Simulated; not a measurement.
## Al2C⁺, quartet: the ladder up to UCCSDT(Q)

Geometry: that of the Al2C, triplet, kept fixed.

```xyz
3

Al    0.0000    0.0000    2.4194
Al    0.0000    0.0000   -0.2619
C     0.0000    0.0000   -2.1574
```

Basis cc-pVTZ. Only valence electrons are correlated (noble-gas cores frozen), which leaves 9 electrons in 87 orbitals. Prefix R: restricted or restricted open-shell reference; prefix U: unrestricted. Active spaces: valence = (9e, 12o) chosen from the atoms' valence shells.

Full CI isn't at hand for all of this; UCCSDT(Q) serves as the reference, and is uncertain by about the last step of the cluster series. The frozen core follows each run's orbitals, which can shift R against U totals by a few meV.

```
UHF ⟨S²⟩                            : 3.975
⟨S²⟩ of the determinant under UCCSD : 3.759
T1 diagnostic (RCCSD)               : 0.0410
largest doubles amplitude (RCCSD)   : 0.080
T1 diagnostic (UCCSD)               : 0.0375
```

| level | E − E(UCCSDT(Q)) (kJ/mol) | share of correlation (%) | wall time |
| --- | --- | --- | --- |
| RHF | 561.8 | 0.00 | – |
| RMP2 | 134.9 | 75.98 | – |
| UMP2 | 134.2 | 76.11 | – |
| RCCSD | 30.5 | 94.57 | – |
| UCCSD | 30.2 | 94.63 | – |
| RCCSD(T) | 7.7 | 98.63 | 15 s (H100) |
| UCCSD(T) | 7.4 | 98.68 | 13 s (H100) |
| BCCD(T) | 7.2 | 98.73 | 14 s (H100) |
| RCCSDT | 1.9 | 99.66 | – |
| UCCSDT | 1.7 | 99.69 | – |
| RCCSDT(Q) | 0.3 | 99.95 | 28 s (H100) |
| CASSCF (valence space) | 339.6 | 39.55 | – |
| NEVPT2 (valence space) | 89.0 | 84.15 | 17 s (H100) |
| MRCISD (valence space) | 31.1 | 94.46 | – |
| MRCISD+Q (valence space) | 8.9 | 98.42 | 23 s (H100) |

The correlation energy at UCCSDT(Q), counted from RHF, is -5.822 eV. That run took 21 s on 2 threads of AMD EPYC 7R13 with a shared H100 80 GB, shared host.

Run but not shown, since their state or frozen core can't be matched to the reference's or they repeat it: UHF.

Times hold each run's SCF and search for its determinant on a shared host, so for small cases they say little of a method's own cost.

Natural occupations of CASSCF (valence space) about the gap: 1.976 1.958 1.868 1.000 0.988 0.988 0.061 0.061 0.039 0.025; effectively unpaired electrons, Σ n²(2−n)², 3.11.
